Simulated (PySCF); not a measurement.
# NSF3 (thiazyl trifluoride) at 6 levels

Aim: a comparison of 6 runs (BHLYP/def2-SVPD, BLYP/def2-SVPD, M06-2X/def2-SVPD, M06-L/def2-SVPD, revPBE/def2-SVPD, CCSD(T)/def2-SVPD) of NSF3 (thiazyl trifluoride). 

The calculation is run with PySCF 2.14.0.

1 further run of the same task is left out (set aside as unsound or not needed).

## (1) Starting point

The species is NSF3 (5 atoms), meant as a singlet with charge 0. As SMILES, `N#S(F)(F)F`. Geometry: relaxed at GFN2-xTB.

Bond lengths: N1–S2 1.414 Å, S2–F3 1.622 Å, S2–F4 1.623 Å, S2–F5 1.622 Å. Angles: N1–S2–F3 123.3°, N1–S2–F4 123.2°, N1–S2–F5 123.3°, F3–S2–F4 92.8°, F3–S2–F5 92.8°, F4–S2–F5 92.8°.

## (2) The energy at BHLYP/def2-SVPD (run 1)

input.py

```python
# N#S(F)(F)F
from pyscf import gto, dft

molecule = gto.Mole()
molecule.atom = '''
N     -0.358080    -0.004690     1.626160
S     -0.053300    -0.000320     0.245520
F      1.060160    -0.972240    -0.423820
F     -1.148560    -0.328830    -0.906480
F      0.499780     1.306070    -0.541380
'''
molecule.max_memory = 1860
molecule.charge = 0
molecule.basis = 'def2-svpd'
molecule.verbose = 3
molecule.build()

mf = dft.RKS(molecule)
mf.xc = 'bhandhlyp'
mf.grids.level = 5
mf.conv_tol = 1e-10
mf.kernel()
if not mf.converged:
    mf = mf.newton().run(mf.mo_coeff, mf.mo_occ)

etot = mf.e_tot
print('Final energy', etot)
```

Command:

```bash
$ OMP_NUM_THREADS=1 python input.py
```

Output:

```text
converged SCF energy = -751.77243073446
Final energy -751.7724307344604
```

Wall time 61 s (1 thread of Intel Xeon at 2.50GHz (Skylake/Cascade Lake), shared host); peak memory 0.63 GiB.

## (3) A single-point energy at BLYP/def2-SVPD (run 2)

input.py

```python
from pyscf import gto, dft

mol = gto.M(
    atom='''
N     -0.676673    -0.008863     3.072997
S     -0.100722    -0.000605     0.463966
F      2.003412    -1.837267    -0.800904
F     -2.170464    -0.621399    -1.712999
F      0.944447     2.468115    -1.023060
''',
    max_memory=1860,
    unit='bohr',
    verbose=4,
    basis='def2-svpd',
    spin=0,
)

mf = dft.RKS(mol, xc='blyp')
mf.conv_tol = 1e-10
mf.grids.level = 5
mf.kernel()
if not mf.converged:
    mf = mf.newton().run(mf.mo_coeff, mf.mo_occ)

energy = mf.e_tot
print('Final energy', energy)
```

Command:

```bash
$ OMP_NUM_THREADS=1 python input.py
```

Output:

```text
PySCF version 2.14.0

[... 79 lines left out ...]
converged SCF energy = -751.93646781847
Final energy -751.9364678184695
```

Run time: 80 s. Hardware: 1 thread of Intel Xeon at 2.50GHz (Skylake/Cascade Lake), shared host; peak memory 0.63 GiB.

## (4) A single-point energy at M06-2X/def2-SVPD (run 3)

job.py

```python
# N#S(F)(F)F
from pyscf import gto, dft

mol = gto.M(
    atom=[
    ('N', (-0.358080, -0.004690, 1.626160)),
    ('S', (-0.053300, -0.000320, 0.245520)),
    ('F', (1.060160, -0.972240, -0.423820)),
    ('F', (-1.148560, -0.328830, -0.906480)),
    ('F', (0.499780, 1.306070, -0.541380)),
],
    charge=0,
    verbose=4,
    max_memory=1860,
    basis='def2-svpd',
)

mf = dft.RKS(mol)
mf.xc = 'm06-2x'
mf.grids.level = 5
mf.conv_tol = 1e-10
mf.kernel()
if not mf.converged:
    mf = mf.newton().run(mf.mo_coeff, mf.mo_occ)

energy = mf.e_tot
print(f'total energy: {energy:.8f} hartree')
```

Command:

```bash
$ OMP_NUM_THREADS=1 python job.py
```

Output:

```text
PySCF version 2.14.0

[... 76 lines left out ...]
converged SCF energy = -751.799667894398
total energy: -751.79966789 hartree
```

Wall time 92 s (1 thread of Intel Xeon at 2.50GHz (Skylake/Cascade Lake), shared host); peak memory 0.66 GiB.

Runs 4 to 5 aren't shown in full; the table further down has their settings and results.

## (5) The energy at CCSD(T)/def2-SVPD (run 6)

job.py

```python
from pyscf import gto, scf, cc

mol = gto.M(
    atom='''
N   -0.358080  -0.004690   1.626160
S   -0.053300  -0.000320   0.245520
F    1.060160  -0.972240  -0.423820
F   -1.148560  -0.328830  -0.906480
F    0.499780   1.306070  -0.541380
''',
    basis='def2-svpd',
    max_memory=1860,
    charge=0,
    verbose=3,
)

mf = scf.RHF(mol)
mf.conv_tol = 1e-10
mf.kernel()
if not mf.converged:
    mf = mf.newton().run(mf.mo_coeff, mf.mo_occ)

mycc = cc.CCSD(mf, frozen=9)
mycc.kernel()
e_t = mycc.ccsd_t()
e_tot = mycc.e_tot + e_t
print('E(%s) = %.9f' % ('CCSD(T)', e_tot))
```

Command:

```bash
$ OMP_NUM_THREADS=1 python job.py
```

Output:

```text
converged SCF energy = -749.692855949
E(CCSD) = -750.635739238642  E_corr = -0.942883289641824
CCSD(T) correction = -0.0349431384834439
E(CCSD(T)) = -750.670682377
```

It took 5.5 min on 1 thread of Intel Xeon at 2.50GHz (Skylake/Cascade Lake), shared host; peak memory 1.5 GiB.

## (6) All runs side by side

```tsv
run	level	integration grid	frozen core orbitals	energy (Eh)	dipole moment (D) of the reference	HOMO energy (eV)	LUMO energy (eV)	wall time
1	BHLYP/def2-SVPD	5	–	-751.772431	1.17	-11.70	-1.73	61 s
2	BLYP/def2-SVPD	5	–	-751.936468	1.06	-8.72	-3.92	80 s
3	M06-2X/def2-SVPD	5	–	-751.799668	1.15	-11.72	-1.68	92 s
4	M06-L/def2-SVPD	5	–	-751.908473	1.05	-9.20	-3.49	95 s
5	revPBE/def2-SVPD	5	–	-751.783743	1.10	-8.76	-3.81	65 s
6	CCSD(T)/def2-SVPD	–	9	-750.670682	1.36	-13.74	1.17	5.5 min
```

## (7) Results

| quantity | value |
| --- | --- |
| run 6: total energy | -750.67068 Eh |
| run 6: dipole moment (Hartree–Fock density) | 1.36 D |
| run 6: HOMO energy (Hartree–Fock orbitals) | -13.74 eV |
| run 6: LUMO energy (Hartree–Fock orbitals) | 1.17 eV |
| run 6: HOMO–LUMO gap (Hartree–Fock orbitals) | 14.92 eV |
| run 6: correlation energy (9 core orbitals frozen) | -977.8 mEh |
| run 6: (T) correction | -34.94 mEh |
| run 6: T1 diagnostic | 0.017 |

In words: Over runs 1, 2, 3, 4, 5 the dipole moment (its size) runs from 1.05 D (M06-L/def2-SVPD) to 1.17 D (BHLYP/def2-SVPD). Over runs 1, 2, 3, 4, 5 the HOMO–LUMO gap runs from 4.80 eV (BLYP/def2-SVPD) to 10.04 eV (M06-2X/def2-SVPD). Totals of different functionals can't be ranked against each other. All runs together took 12 min, the longest 5.5 min.
